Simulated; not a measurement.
Cost and result for the atomization energy of C$_{3}$H$_{6}$FN, SMILES `CCC(=N)F` (11 atoms, 10 bonds).

Cartesian coordinates in Å:
```
C 0.3323 -0.2623 -1.3539
C 0.4488 0.5314 -0.0573
C -0.4776 0.0406 0.9963
N -0.1538 -0.4465 2.0971
F -1.7751 0.1733 0.6220
H 1.0210 0.1345 -2.1013
H -0.6782 -0.2078 -1.7613
H 0.5793 -1.3133 -1.1906
H 1.4581 0.4776 0.3498
H 0.2159 1.5848 -0.2450
H -0.9707 -0.7122 2.6442
```

Charge 0, multiplicity 1. The structure was optimised at the PBE0-D4/def2-TZVP level. It is one conformer, not always the lowest. Program: an electronic-structure code. All runs use 4 threads of an Arm Neoverse V1 on a shared host. Times are those of one run each, without the atoms' runs, and a repeat can differ threefold. Electronic energies, without spin–orbit coupling; frozen cores. CCSD(T)/CBS adds CCSD(T) − MP2 in def2-TZVPP to the MP2 limit, and its time is that of the two runs behind it. T1 = 0.012. HSE06 is the plane-wave form, built on full-range PBE exchange.

CCSD(T)/CBS is a level of theory with its own doubt, some kJ/mol a heavy atom from the limit and from the frozen cores, so smaller differences don't rank the functionals.

```json
{"level": "LDA (SPW92)/def2-TZVPP", "functions": "239", "wall time": "1 s", "atomization (kcal/mol)": "1222.7", "difference from CCSD(T)/CBS": "168.8", "per bond": "16.9"}
{"level": "BLYP-D4/def2-TZVPP", "functions": "239", "wall time": "1.6 s", "atomization (kcal/mol)": "1061.8", "difference from CCSD(T)/CBS": "7.9", "per bond": "0.8"}
{"level": "PBE0-D4/def2-TZVPP", "functions": "239", "wall time": "2.1 s", "atomization (kcal/mol)": "1063.8", "difference from CCSD(T)/CBS": "9.9", "per bond": "1.0"}
{"level": "BHLYP-D4/def2-TZVPP", "functions": "239", "wall time": "2.3 s", "atomization (kcal/mol)": "1020.9", "difference from CCSD(T)/CBS": "-33.0", "per bond": "-3.3"}
{"level": "HSE06-D4/def2-TZVPP", "functions": "239", "wall time": "2.4 s", "atomization (kcal/mol)": "1064.7", "difference from CCSD(T)/CBS": "10.8", "per bond": "1.1"}
{"level": "r2SCAN-D4/def2-TZVPP (with forces)", "functions": "239", "wall time": "3.9 s", "atomization (kcal/mol)": "1058.0", "difference from CCSD(T)/CBS": "4.1", "per bond": "0.4"}
{"level": "B2PLYP/def2-TZVPP", "functions": "239", "wall time": "4.2 s", "atomization (kcal/mol)": "1047.5", "difference from CCSD(T)/CBS": "-6.4", "per bond": "-0.6"}
{"level": "PBE-QIDH/def2-TZVPP", "functions": "239", "wall time": "4.5 s", "atomization (kcal/mol)": "1050.3", "difference from CCSD(T)/CBS": "-3.6", "per bond": "-0.4"}
{"level": "CCSD(T)/def2-SVP", "functions": "100", "wall time": "4.6 s", "atomization (kcal/mol)": "1006.9", "difference from CCSD(T)/CBS": "-47.0", "per bond": "-4.7"}
{"level": "ωB97X-V/def2-TZVPP", "functions": "239", "wall time": "6 s", "atomization (kcal/mol)": "1058.8", "difference from CCSD(T)/CBS": "4.9", "per bond": "0.5"}
{"level": "MP2/def2-QZVPP", "functions": "465", "wall time": "25 s", "atomization (kcal/mol)": "1062.2", "difference from CCSD(T)/CBS": "8.3", "per bond": "0.8"}
{"level": "CCSD(T)/def2-TZVPP", "functions": "239", "wall time": "2.3 min", "atomization (kcal/mol)": "1027.4", "difference from CCSD(T)/CBS": "-26.5", "per bond": "-2.7"}
{"level": "CCSD(T)/CBS(def2)", "functions": "–", "wall time": "2.7 min", "atomization (kcal/mol)": "1053.9", "difference from CCSD(T)/CBS": "0.0", "per bond": "0.0"}
```

At CCSD(T), def2-SVP lies −47.0 kcal/mol from the extrapolated value and def2-TZVPP −26.5 kcal/mol: correlation converges slowly with the basis, and small sets miss more of it in the bonded molecule than in its fragments. From BLYP to BHLYP (50 % exact exchange), in def2-TZVPP and without D4, the atomization energy moves by −36.1 kcal/mol: exact exchange takes away binding that semilocal exchange gives to molecules. The D4 term adds +6.5 kcal/mol with B3LYP and +3.4 kcal/mol with PBE0; it sums over pairs of atoms, weighted by their polarisabilities, and B3LYP, whose exchange is more repulsive, gets the larger term.

B3LYP here is the variant with VWN-RPA as its local correlation; programs differ in this.
